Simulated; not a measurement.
**One shape, several levels: triplet C5H11Cl**

We compute a comparison of 6 runs (UHF/3-21G, U-revPBE/6-31G*, UB3LYP/6-31G*, UPBE/6-31G*, USVWN5/6-31G*, UMP2/6-31G*) of triplet C5H11Cl. 

Program for the calculation: unnamed code.

23 further runs of the same task are left out: 1 that didn't finish, 22 set aside as unsound or not needed. Runs told in other sessions of the task aren't counted.

## 1. The molecule

C5H11Cl: 17 atoms, total charge 0, spin state triplet. As SMILES of the parent species, `CC(C)C(C)Cl`. Geometry: relaxed at PBE0-D4/def2-TZVP. This is one conformer, not always the lowest. That shape belongs to the parent species and isn't relaxed for this state.

Bond lengths: C1–C2 1.521 Å, C2–C3 1.526 Å, C2–C4 1.526 Å, C4–C5 1.512 Å, C4–Cl6 1.807 Å, C1–H7 1.090 Å, C1–H8 1.095 Å, C1–H9 1.092 Å, C2–H10 1.097 Å, C3–H11 1.091 Å, C3–H12 1.092 Å, C3–H13 1.095 Å, C4–H14 1.094 Å, C5–H15 1.092 Å, C5–H16 1.092 Å, C5–H17 1.090 Å. Some angles: C1–C2–C3 110.0°, C1–C2–C4 111.9°, C3–C2–C4 110.6°, C2–C4–C5 114.9°, C2–C4–Cl6 109.8°, C5–C4–Cl6 107.8°, C1–C2–H10 108.8°, C3–C2–H10 108.5°, C4–C2–H10 107.0°, C2–C1–H7 111.7°.

## 2. The energy at UHF/3-21G (run 1)

run.yaml reads:

```yaml
crystal:
  periodic: [false, false, false]
  atoms:
    - symbol: C
      position_ang: [0.462380, 1.729000, -0.715860]
    - symbol: C
      position_ang: [-0.118150, 0.340340, -0.495540]
    - symbol: C
      position_ang: [0.783310, -0.709390, -1.138430]
    - symbol: C
      position_ang: [-0.322210, 0.036850, 0.986050]
    - symbol: C
      position_ang: [-0.842630, -1.350590, 1.285390]
    - symbol: Cl
      position_ang: [-1.476870, 1.227720, 1.701880]
    - symbol: H
      position_ang: [-0.172600, 2.504700, -0.288090]
    - symbol: H
      position_ang: [1.452720, 1.809390, -0.255920]
    - symbol: H
      position_ang: [0.576150, 1.929950, -1.783400]
    - symbol: H
      position_ang: [-1.105110, 0.291000, -0.971890]
    - symbol: H
      position_ang: [0.335280, -1.703760, -1.136990]
    - symbol: H
      position_ang: [0.986550, -0.439870, -2.177030]
    - symbol: H
      position_ang: [1.746400, -0.768940, -0.621020]
    - symbol: H
      position_ang: [0.614680, 0.212030, 1.522200]
    - symbol: H
      position_ang: [-0.104800, -2.104260, 1.002840]
    - symbol: H
      position_ang: [-1.766740, -1.543760, 0.735640]
    - symbol: H
      position_ang: [-1.048380, -1.460420, 2.350160]
basis:
  gaussian:
    orbitals: 3-21G.json
total_charge: 0
magnetization:
  spin_polarized: true
  initial_magnetization: 2
hamiltonian:
  xc: hf
accuracy: high
output:
  orbitals: {seedname: orbitals}
```

The basis set 3-21G is read from a file made from the Basis Set Exchange's data (not shown).

Launch:

```bash
$ dft run run.yaml --threads 1 --pin off --max-ram 3480MiB --events-out events.jsonl --progress --plain --runs-dir runs
```

Output:

```text
Warning: RAYON_NUM_THREADS=1 ignored (pool sized by the plan → 1); use --threads N
Functional definition: HF
  name "HF"
  exchange = exact_x
  correlation = 0
2030 factors; integrals over basis functions are off by at most 9.1e-9 eV
mean field evaluation 1: about -17729.0839 eV, gradient 1.9e1 eV
mean field evaluation 2: about -17729.9194 eV, gradient 1.9e1 eV
mean field evaluation 4: about -17733.1924 eV, gradient 3.3e0 eV
mean field evaluation 8: about -17733.9680 eV, gradient 3.0e-1 eV
mean field evaluation 16: about -17733.9705 eV, gradient 3.9e-2 eV
mean field evaluation 32: about -17733.7719 eV, gradient 5.3e0 eV
mean field evaluation 64: about -17733.9564 eV, gradient 4.6e-1 eV
mean field evaluation 96: about -17733.9439 eV, gradient 9.2e-1 eV
mean field evaluation 128: about -17733.9891 eV, gradient 3.0e-1 eV
mean field evaluation 160: about -17733.9960 eV, gradient 8.4e-1 eV
mean field -17734.00088331 eV, -651.7125119241 hartree, gradient 2.2e-8 eV, S^2 2.010001; 2 other end points of the search recorded, 0 dependent functions left out
reference -17734.00088331 eV, -651.7125119241 hartree; 30, 28 occupied and 50, 52 virtual orbitals, 2030 factors
Total energy: -17734.00088331 eV, -651.7125119241 hartree
```

Wall time 11 s (1 thread of Arm Neoverse V2, shared host); peak memory 0.36 GiB.

## 3. The energy at U-revPBE/6-31G(d) (spherical functions) (run 2)

input.yaml reads:

```yaml
crystal:
  periodic: [false, false, false]
  atoms:
    - {symbol: C, position_ang: [0.462380, 1.729000, -0.715860]}
    - {symbol: C, position_ang: [-0.118150, 0.340340, -0.495540]}
    - {symbol: C, position_ang: [0.783310, -0.709390, -1.138430]}
    - {symbol: C, position_ang: [-0.322210, 0.036850, 0.986050]}
    - {symbol: C, position_ang: [-0.842630, -1.350590, 1.285390]}
    - {symbol: Cl, position_ang: [-1.476870, 1.227720, 1.701880]}
    - {symbol: H, position_ang: [-0.172600, 2.504700, -0.288090]}
    - {symbol: H, position_ang: [1.452720, 1.809390, -0.255920]}
    - {symbol: H, position_ang: [0.576150, 1.929950, -1.783400]}
    - {symbol: H, position_ang: [-1.105110, 0.291000, -0.971890]}
    - {symbol: H, position_ang: [0.335280, -1.703760, -1.136990]}
    - {symbol: H, position_ang: [0.986550, -0.439870, -2.177030]}
    - {symbol: H, position_ang: [1.746400, -0.768940, -0.621020]}
    - {symbol: H, position_ang: [0.614680, 0.212030, 1.522200]}
    - {symbol: H, position_ang: [-0.104800, -2.104260, 1.002840]}
    - {symbol: H, position_ang: [-1.766740, -1.543760, 0.735640]}
    - {symbol: H, position_ang: [-1.048380, -1.460420, 2.350160]}
basis:
  gaussian: {orbitals: 6-31G_st_-spherical.json}
magnetization: {spin_polarized: true, initial_magnetization: 2}
hamiltonian: {xc: {name: revPBE}}
accuracy: high
output: {orbitals: {seedname: orbitals}}
```

The basis set 6-31G* is read from a file made from the Basis Set Exchange's data (not shown).

Launch:

```bash
$ dft run input.yaml --threads 1 --pin off --max-ram 3480MiB --events-out events.jsonl --progress --plain --runs-dir runs
```

Output, shortened:

```text
Warning: RAYON_NUM_THREADS=1 ignored (pool sized by the plan → 1); use --threads N
Functional definition: revPBE
  name "revPBE"
[...]
2836 factors; integrals over basis functions are off by at most 4.4e-9 eV
[...]
mean field -17876.34088333 eV, -656.9434104432 hartree, gradient 1.7e-8 eV, S^2 2.002314; 6 other end points of the search recorded, 0 dependent functions left out
reference -17876.34088699 eV, -656.9434105780 hartree; 30, 28 occupied and 80, 82 virtual orbitals, 2836 factors
Total energy: -17876.34088699 eV, -656.9434105780 hartree
```

Wall time 79 s (1 thread of Arm Neoverse V2, shared host); peak memory 0.51 GiB.

## 4. A single-point energy at UB3LYP/6-31G(d) (spherical functions) (run 3)

molecule.yaml reads:

```yaml
crystal:
  periodic: [false, false, false]
  atoms:
    - {symbol: C, position_ang: [0.462380, 1.729000, -0.715860]}
    - {symbol: C, position_ang: [-0.118150, 0.340340, -0.495540]}
    - {symbol: C, position_ang: [0.783310, -0.709390, -1.138430]}
    - {symbol: C, position_ang: [-0.322210, 0.036850, 0.986050]}
    - {symbol: C, position_ang: [-0.842630, -1.350590, 1.285390]}
    - {symbol: Cl, position_ang: [-1.476870, 1.227720, 1.701880]}
    - {symbol: H, position_ang: [-0.172600, 2.504700, -0.288090]}
    - {symbol: H, position_ang: [1.452720, 1.809390, -0.255920]}
    - {symbol: H, position_ang: [0.576150, 1.929950, -1.783400]}
    - {symbol: H, position_ang: [-1.105110, 0.291000, -0.971890]}
    - {symbol: H, position_ang: [0.335280, -1.703760, -1.136990]}
    - {symbol: H, position_ang: [0.986550, -0.439870, -2.177030]}
    - {symbol: H, position_ang: [1.746400, -0.768940, -0.621020]}
    - {symbol: H, position_ang: [0.614680, 0.212030, 1.522200]}
    - {symbol: H, position_ang: [-0.104800, -2.104260, 1.002840]}
    - {symbol: H, position_ang: [-1.766740, -1.543760, 0.735640]}
    - {symbol: H, position_ang: [-1.048380, -1.460420, 2.350160]}
basis:
  gaussian: {orbitals: 6-31G_st_-spherical.json}
magnetization: {spin_polarized: true, initial_magnetization: 2}
hamiltonian: {xc: {name: B3LYP}}
accuracy: high
output: {orbitals: {seedname: orbitals}}
```

The basis set 6-31G* is read from a file made from the Basis Set Exchange's data (not shown).

Launch:

```bash
$ dft run molecule.yaml --threads 1 --pin off --max-ram 3480MiB --events-out events.jsonl --progress --plain --runs-dir runs
```

Output:

```text
Warning: RAYON_NUM_THREADS=1 ignored (pool sized by the plan → 1); use --threads N
Functional definition: B3LYP
  name "B3LYP"
  parameter a0 = 0.2
  parameter ax = 0.72
  parameter ac = 0.81
  exchange = (1 - a0 - ax)*slater_x + ax*b88_x + a0*exact_x
  correlation = (1 - ac)*vwn_rpa_c + ac*lyp_c
2836 factors; integrals over basis functions are off by at most 4.4e-9 eV
mean field evaluation 1: about -17869.2064 eV, gradient 4.7e1 eV
mean field evaluation 2: about -17850.6722 eV, gradient 7.2e1 eV
mean field evaluation 4: about -17880.3692 eV, gradient 3.1e0 eV
mean field evaluation 8: about -17880.8186 eV, gradient 2.4e-1 eV
mean field evaluation 16: about -17880.8191 eV, gradient 2.7e-3 eV
mean field evaluation 32: about -17880.8191 eV, gradient 2.3e-8 eV
mean field evaluation 64: about -17880.8148 eV, gradient 1.6e-1 eV
mean field -17880.81911496 eV, -657.1079824201 hartree, gradient 2.3e-8 eV, S^2 2.003491; 5 other end points of the search recorded, 0 dependent functions left out
reference -17880.81915703 eV, -657.1079839665 hartree; 30, 28 occupied and 80, 82 virtual orbitals, 2836 factors
Total energy: -17880.81915703 eV, -657.1079839665 hartree
```

It took 2 min on 1 thread of Arm Neoverse V2, shared host; peak memory 0.76 GiB.

Runs 4 to 5 aren't shown in full; the table further down has their settings and results.

## 5. The energy at UMP2/6-31G(d) (spherical functions) (run 6)

job.yaml reads:

```yaml
crystal:
  periodic: [false, false, false]
  atoms:
    - symbol: C
      position_ang: [0.462380, 1.729000, -0.715860]
    - symbol: C
      position_ang: [-0.118150, 0.340340, -0.495540]
    - symbol: C
      position_ang: [0.783310, -0.709390, -1.138430]
    - symbol: C
      position_ang: [-0.322210, 0.036850, 0.986050]
    - symbol: C
      position_ang: [-0.842630, -1.350590, 1.285390]
    - symbol: Cl
      position_ang: [-1.476870, 1.227720, 1.701880]
    - symbol: H
      position_ang: [-0.172600, 2.504700, -0.288090]
    - symbol: H
      position_ang: [1.452720, 1.809390, -0.255920]
    - symbol: H
      position_ang: [0.576150, 1.929950, -1.783400]
    - symbol: H
      position_ang: [-1.105110, 0.291000, -0.971890]
    - symbol: H
      position_ang: [0.335280, -1.703760, -1.136990]
    - symbol: H
      position_ang: [0.986550, -0.439870, -2.177030]
    - symbol: H
      position_ang: [1.746400, -0.768940, -0.621020]
    - symbol: H
      position_ang: [0.614680, 0.212030, 1.522200]
    - symbol: H
      position_ang: [-0.104800, -2.104260, 1.002840]
    - symbol: H
      position_ang: [-1.766740, -1.543760, 0.735640]
    - symbol: H
      position_ang: [-1.048380, -1.460420, 2.350160]
basis:
  gaussian: {orbitals: 6-31G_st_-spherical.json}
accuracy: high
correlation: {method: mp2, frozen_orbitals: {C: 1, Cl: 5, H: 0}}
magnetization: {spin_polarized: true, initial_magnetization: 2}
```

The basis set 6-31G* is read from a file made from the Basis Set Exchange's data (not shown).

Launch:

```bash
$ dft run job.yaml --threads 1 --pin off --max-ram 3480MiB --events-out events.jsonl --progress --plain --runs-dir runs
```

Output, shortened:

```text
Warning: RAYON_NUM_THREADS=1 ignored (pool sized by the plan → 1); use --threads N
Functional definition: HF
  name "HF"
[...]
2836 factors; integrals over basis functions are off by at most 4.4e-9 eV
[...]
mean field -17822.92958477 eV, -654.9805814247 hartree, gradient 2.5e-8 eV, S^2 2.015440; 4 other end points of the search recorded, 0 dependent functions left out
10 core orbitals not correlated: weight in the atoms' cores, before any rotation towards them, 1.000 or more for the frozen orbitals, at most 0.000 for the correlated occupied ones
reference -17822.92958477 eV, -654.9805814247 hartree; 20, 18 occupied and 80, 82 virtual orbitals, 2836 factors
second order -20.89743735 eV of doubles, -0.00000000 eV of singles
Total energy: -17843.82702212 eV, -655.7485480827 hartree
```

It took 22 s on 1 thread of Arm Neoverse V2, shared host; peak memory 0.56 GiB.

## 6. Overview of the runs

```csv
run,level,frozen core orbitals,energy (Eh),HOMO energy (eV),⟨S²⟩,wall time
1,UHF/3-21G,–,-651.712512,-4.49,2.010,11 s
2,U-revPBE/6-31G* (spherical functions),–,-656.943411,-0.16,2.002,79 s
3,UB3LYP/6-31G* (spherical functions),–,-657.107984,-1.23,2.003,2 min
4,UPBE/6-31G* (spherical functions),–,-656.618995,-0.21,2.002,1.8 min
5,USVWN5/6-31G* (spherical functions),–,-653.724082,-0.26,2.001,29 s
6,UMP2/6-31G* (spherical functions),10,-655.748548,–,2.015,22 s
```

## 7. Summary of results

| quantity | value |
| --- | --- |
| run 6: total energy | -655.74855 Eh |
| run 6: correlation energy (10 core orbitals frozen) | -768.0 mEh |
| run 6: ⟨S²⟩ of the reference determinant | 2.015 |

Totals of different functionals can't be ranked against each other. All runs together took 6.1 min, the longest 2 min.
